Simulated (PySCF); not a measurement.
**One shape, several levels: quartet NS**

Wanted: a comparison of 4 runs (UBLYP/cc-pVTZ, UCAM-B3LYP/cc-pVTZ, UM06-2X/cc-pVTZ, USVWN5/cc-pVTZ) of quartet NS. The job is set up through a Python script.

The calculation is run with PySCF 2.14.0.

4 further runs of the same task are left out: 1 that didn't finish, 3 set aside as unsound or not needed. Runs told in other sessions of the task aren't counted.

**1. The molecule**

NS has 2 atoms, charge 0, and is taken as a quartet. As SMILES of the parent species, `[N]=S`. Geometry: relaxed at GFN2-xTB. That shape belongs to the parent species and isn't relaxed for this state.

Bond lengths: N1–S2 1.463 Å.

**2. A single-point energy at UBLYP/cc-pVTZ (run 1)**

job.py reads:

```python
from pyscf import gto, dft

molecule = gto.M(
    atom='''
N      0.000000     0.000000     0.000000
S      0.000000     0.000000     2.765009
''',
    spin=3,
    basis='cc-pvtz',
    max_memory=1860,
    unit='bohr',
    verbose=4,
    charge=0,
)

calc0 = dft.UKS(molecule, xc='blyp')
calc0.grids.level = 5
calc0.conv_tol = 1e-10
calc0.kernel()
if not calc0.converged:
    calc0 = calc0.newton().run(calc0.mo_coeff, calc0.mo_occ)

e_final = calc0.e_tot
print(f'total energy: {e_final:.8f} hartree')
```

The run is started by

```console
$ OMP_NUM_THREADS=1 python job.py
```

Standard output:

```text
PySCF version 2.14.0

[INPUT] num. atoms = 2
[INPUT] num. electrons = 23
[INPUT] charge = 0
[INPUT] spin (= nelec alpha-beta = 2S) = 3
[INPUT] symmetry False subgroup None
[INPUT] Mole.unit = bohr
[INPUT] Symbol           X                Y                Z      unit          X                Y                Z       unit  Magmom
[INPUT]  1 N      0.000000000000   0.000000000000   0.000000000000 AA    0.000000000000   0.000000000000   0.000000000000 Bohr   0.0
[INPUT]  2 S      0.000000000000   0.000000000000   1.463179750789 AA    0.000000000000   0.000000000000   2.765009000000 Bohr   0.0

nuclear repulsion = 40.5061972673507
number of shells = 18
number of NR pGTOs = 101
number of NR cGTOs = 64
basis = cc-pvtz
ecp = {}

[... 42 lines left out ...]
[... the frontier-level lines of each cycle are left out ...]
[... 11 lines left out ...]
[... 11 lines left out ...]
[... 11 lines left out ...]
[... 1 line left out ...]
cycle= 8 E= -452.757447943147  delta_E= -1.75e-08  |g|= 0.000104  |ddm|= 0.000221


cycle= 9 E= -452.757447949515  delta_E= -6.37e-09  |g|= 4.01e-06  |ddm|= 6.96e-05


cycle= 10 E= -452.75744794953  delta_E= -1.51e-11  |g|= 6.14e-07  |ddm|= 5.89e-06


Extra cycle  E= -452.75744794953  delta_E= -5.68e-14  |g|= 7.29e-07  |ddm|= 9.12e-07
converged SCF energy = -452.75744794953  <S^2> = 3.7578112  2S+1 = 4.0039037
total energy: -452.75744795 hartree
```

Run time: 5.7 s. Hardware: 1 thread of Arm Neoverse V2, shared host; peak memory 0.31 GiB.

**3. A single-point energy at UCAM-B3LYP/cc-pVTZ (run 2)**

input.py reads:

```python
from pyscf import gto, dft

mol = gto.M(
    atom='''
N      0.000000     0.000000     0.000000
S      0.000000     0.000000     2.765009
''',
    verbose=3,
    basis='cc-pvtz',
    unit='bohr',
    max_memory=1860,
    spin=3,
    charge=0,
)

myscf = dft.UKS(mol)
myscf.xc = 'cam-b3lyp'
myscf.conv_tol = 1e-10
myscf.grids.level = 5
myscf.kernel()
if not myscf.converged:
    myscf = myscf.newton().run(myscf.mo_coeff, myscf.mo_occ)

e_tot = myscf.e_tot
print(f'total energy: {e_tot:.8f} hartree')
```

The run is started by

```console
$ OMP_NUM_THREADS=1 python input.py
```

Standard output:

```text
WARN: HOMO -0.147764232115967 >= LUMO -0.393126471066854

converged SCF energy = -452.747957274553  <S^2> = 3.7658687  2S+1 = 4.0079265
total energy: -452.74795727 hartree
```

It took 8.7 s on 1 thread of Arm Neoverse V2, shared host; peak memory 0.31 GiB.

**4. A single-point energy at UM06-2X/cc-pVTZ (run 3)**

start.xyz reads:

```xyz
2
NS
N      0.000000     0.000000     0.000000
S      0.000000     0.000000     1.463180
```

calc.py reads:

```python
from pyscf import gto, dft

system = gto.M(
    atom='start.xyz',
    spin=3,
    max_memory=1860,
    verbose=3,
    basis='cc-pvtz',
)

ks = dft.UKS(system)
ks.xc = 'm06-2x'
ks.grids.level = 5
ks.conv_tol = 1e-10
ks.kernel()
if not ks.converged:
    ks = ks.newton().run(ks.mo_coeff, ks.mo_occ)

e_final = ks.e_tot
print('E = %.10f Eh' % e_final)
```

The run is started by

```console
$ OMP_NUM_THREADS=1 python calc.py
```

Standard output:

```text
WARN: HOMO -0.143055727034249 >= LUMO -0.389510166910713

converged SCF energy = -452.721214566744  <S^2> = 3.7667143  2S+1 = 4.0083485
E = -452.7212145667 Eh
```

Wall time 14 s (1 thread of Arm Neoverse V2, shared host); peak memory 0.34 GiB.

**5. A single-point energy at USVWN5/cc-pVTZ (run 4)**

input.py reads:

```python
from pyscf import gto, dft

mol = gto.M(
    atom=[
    ('N', (0.000000, 0.000000, 0.000000)),
    ('S', (0.000000, 0.000000, 1.463180)),
],
    max_memory=1860,
    basis='cc-pvtz',
    charge=0,
    spin=3,
    verbose=3,
)

ks = dft.UKS(mol)
ks.xc = 'svwn'
ks.grids.level = 5
ks.conv_tol = 1e-10
ks.kernel()
if not ks.converged:
    ks = ks.newton().run(ks.mo_coeff, ks.mo_occ)

e_final = ks.e_tot
print('E(%s) = %.9f' % ('SVWN5', e_final))
```

The run is started by

```console
$ OMP_NUM_THREADS=1 python input.py
```

Standard output:

```text
WARN: HOMO -0.164624719380159 >= LUMO -0.36790218998788

WARN: HOMO -0.178131663683011 >= LUMO -0.301144452398023

WARN: HOMO -0.190486494611864 >= LUMO -0.329004222863017

WARN: HOMO -0.188724504650003 >= LUMO -0.317253950923958

WARN: HOMO -0.187645285910253 >= LUMO -0.315781389641661

WARN: HOMO -0.18896759907706 >= LUMO -0.316946299126373

WARN: HOMO -0.188654926340571 >= LUMO -0.316627353338109

WARN: HOMO -0.188692101866318 >= LUMO -0.316648422182643

WARN: HOMO -0.188701026817016 >= LUMO -0.316664001690548

WARN: HOMO -0.188700148489242 >= LUMO -0.316663483371361

WARN: HOMO -0.188700126892655 >= LUMO -0.31666359237607

converged SCF energy = -450.954199552677  <S^2> = 3.756246  2S+1 = 4.0031218
E(SVWN5) = -450.954199553
```

Wall time 3.9 s (1 thread of Arm Neoverse V2, shared host); peak memory 0.2 GiB.

**6. The series**

| run | level | energy (Eh) | dipole moment (D) | HOMO energy (eV) | ⟨S²⟩ | wall time |
| --- | --- | --- | --- | --- | --- | --- |
| 1 | UBLYP/cc-pVTZ | -452.757448 | 0.44 | -4.87 | 3.758 | 5.7 s |
| 2 | UCAM-B3LYP/cc-pVTZ | -452.747957 | 0.29 | -7.87 | 3.766 | 8.7 s |
| 3 | UM06-2X/cc-pVTZ | -452.721215 | 0.17 | -7.70 | 3.767 | 14 s |
| 4 | USVWN5/cc-pVTZ | -450.954200 | 0.42 | -5.13 | 3.756 | 3.9 s |

**7. Results**

| quantity | value |
| --- | --- |
| run 4: total energy | -450.95420 Eh |
| run 4: dipole moment | 0.42 D |
| run 4: HOMO energy (highest over α and β) | -5.13 eV |
| run 4: ⟨S²⟩ | 3.756 |

In words: The dipole moment (its size) runs from 0.17 D (UM06-2X/cc-pVTZ) to 0.44 D (UBLYP/cc-pVTZ). Totals of different functionals can't be ranked against each other. All runs together took 32 s, the longest 14 s.
